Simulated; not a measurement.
fcc Pt

The numbers are results of PBE (plane waves, PAW), not measurements.

Run with plane-wave cutoff 500 eV, 16×16×1 k mesh (along the axes of the cell as run), Fermi–Dirac smearing 0.1 eV, scalar-relativistic PAW data made under PBE.

Cell: relaxed at this level.

| Property | Result |
|---|---|
| surface energy of the (210) face | 1.91 J/m² |
| work function of the (210) face | 5.32 eV |

The slab of 20 atoms is relaxed and unreconstructed.

Spin–orbit coupling is not included.

Computed values are for the static lattice.

Cost on a shared machine: around 3 core-hours (rough).
